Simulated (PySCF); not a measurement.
Isomers of C5H8.

All values: B3LYP/def2-SVPD (PySCF) at GFN2-xTB geometries, gas phase, one conformer each. Core orbitals are frozen in the response; Δα² is half the sum of the squared differences of the principal polarisabilities. Dipoles and anisotropies that the point group forbids are given as zero.

Problem. Rank by polarisability anisotropy Δα, highest first.
A. `C1=C([C@H]1C)C`
B. `[CH2:1]=[C:2]=[CH:3][CH2:4][CH3:5]` with C2–C3–C4–C5 -120°
C. `[CH:1]#[C:2][CH2:3][CH2:4][CH3:5]` with C2–C3–C4–C5 180° (1-pentyne)
D. 3-methylbut-1-yne, `C#CC(C)C`
E. `C(CC)#CC` (2-pentyne)
F. `[CH2:1]=[CH:2][CH:3]1[CH2:4][CH2:5]1` with C1–C2–C3–C4 -145°

Solution. B (6.72 Å³), E (5.54 Å³), C (4.62 Å³), F (4.37 Å³), D (3.44 Å³), A (2.53 Å³).

Problem. Rank by HOMO–LUMO gap, highest first.
A. `CC1=C[C@@H]1C`
B. `C(C)C#CC` (2-pentyne)
C. spiropentane, `C1CC12CC2`
D. `[CH2:1]=[C:2]=[CH:3][CH2:4][CH3:5]` with C2–C3–C4–C5 -120°
E. `C#CC(C)C` (3-methylbut-1-yne)

Solution. C (8.42 eV), E (7.85 eV), B (7.32 eV), D (7.11 eV), A (6.78 eV).

Problem. Rank by mean static polarisability, lowest first.
A. 2-pentyne, `C(C)#CCC`
B. `[CH:1]#[C:2][CH2:3][CH2:4][CH3:5]` with C2–C3–C4–C5 180° (1-pentyne)
C. spiropentane (`C1CC12CC2`)
D. `[CH2:1]=[C:2]=[CH:3][CH2:4][CH3:5]` with C2–C3–C4–C5 -120°

Solution. C (8.43 Å³), B (8.91 Å³), A (9.18 Å³), D (9.74 Å³).

All values together:

```
       SMILES  μ (D)  HOMO (eV)  LUMO (eV)  α (Å³)  Δα (Å³)
       C#CCCC   0.87      -7.45       0.40    8.91     4.62
     C#CC(C)C   0.76      -7.48       0.36    8.86     3.44
       CC#CCC   0.07      -6.91       0.41    9.18     5.54
     C=CC1CC1   0.58      -6.71       0.17    9.02     4.37
      C=C=CCC   0.45      -7.03       0.07    9.74     6.72
    C1CC12CC2   0.00      -7.65       0.77    8.43     1.76
CC1=C[C@@H]1C   0.81      -6.61       0.17    8.82     2.53
```

Conformers: `[CH:1]#[C:2][CH2:3][CH2:4][CH3:5]` with C2–C3–C4–C5 180°; `[CH2:1]=[CH:2][CH:3]1[CH2:4][CH2:5]1` with C1–C2–C3–C4 -145°; `[CH2:1]=[C:2]=[CH:3][CH2:4][CH3:5]` with C2–C3–C4–C5 -120°.

Timing: 7 timed runs behind this (TDDFT B3LYP/def2-SVPD; inputs of 13 atoms) needed 12 to 24 s of wall time each (median 16 s), on one thread (processor not recorded).
